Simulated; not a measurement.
LuBrO in space group P4/nmm (No. 129; Lu on 2c, Br on 2c, O on 2b), plane-wave PAW PBE. The conduction-band minimum lies at Γ, with 1 equivalent valley. Second derivatives d²E/dk² of the lowest band at one valley (eV·Å²), along Cartesian directions:

```json
[
 {"direction": "[100]", "d²E/dk²": "25.92"},
 {"direction": "[010]", "d²E/dk²": "25.92"},
 {"direction": "[001]", "d²E/dk²": "2.585"},
 {"direction": "[110]", "d²E/dk²": "25.93"},
 {"direction": "[101]", "d²E/dk²": "14.25"},
 {"direction": "[011]", "d²E/dk²": "14.25"}
]
```

**Question.** Find the principal effective masses, the density-of-states mass and the conductivity mass.

**Answer.** Off-diagonal terms follow from H_xy = H[110] − (H_xx + H_yy)/2, and m*/mₑ = 7.620 eV·Å² over each eigenvalue: 0.29, 0.29, 2.9. One valley's DOS mass (m₁m₂m₃)^(1/3) = 0.63, conductivity mass 3/(Σ 1/mᵢ) = 0.42 mₑ.

**Question.** What effective density of states Nc follows at 300 K for parabolic valleys?

**Answer.** Nc = 2.509e19 × 1 × (0.63)^(3/2) ≈ 1.3e19 cm⁻³.

A phase with this formula and space group has been measured at room temperature (as given in COD 2214421: Acta Crystallographica Section E 63, i156 (2007)). Symmetry was held in the PBE relaxation; whether a distortion lowers the energy is not shown. The volume lies 15 % above the measured one (room temperature; 293 K; as given in COD 2214421: Acta Crystallographica Section E 63, i156 (2007)). A crystal of weakly bound layers computed without a dispersion correction: the cell and the soft elastic constants depend strongly on that. Spin–orbit coupling is left out wherever it is not named.

Potentials: the later of the program's two PAW sets.

Edges and masses are those of Kohn–Sham bands, whose gap is no quasiparticle gap.
